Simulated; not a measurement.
## NaO (charge +1): a single point in a Gaussian basis, step by step

With the program's Python interface.

Run as a notebook:

```python
import dft
from ase import Atoms
```

```python
atoms = Atoms(["Na", "O"], positions=[
    (0.0, 0.0, 0.0),
    (0.0, 0.0, 2.275),
])
molecule = dft.Crystal.molecule_from_ase(atoms)
```

```python
setup = (
    molecule.calculation()
    .basis(gaussian="aug-cc-pVDZ")
    .functional("blyp")
    .charge(1)
    .spin("collinear", total=2)
)
data = setup.session().plan(threads=1).execute().report

for key in ("converged", "free_energy_ev", "reference_energy_ev", "n_frozen", "n_occupied", "n_virtual"):
    print(f"{key:22s} {data[key]}")
```

    converged              True
    free_energy_ev         -6453.337221428947
    reference_energy_ev    -6453.337221428947
    n_frozen               0
    n_occupied             [10, 8]
    n_virtual              [40, 42]

Total energies depend on the basis set; only differences at equal settings carry meaning. The geometry is a force-field or estimated start, not a minimum of this method, and the basis set is short of its limit. The run takes the species as open-shell (spin multiplicity 3), which needn't be its ground state. The spin state was assumed, and another may lie lower. It ran for 3.1 s on 1 thread of Arm Neoverse V2, with other jobs on the host, peak memory 0.19 GiB.
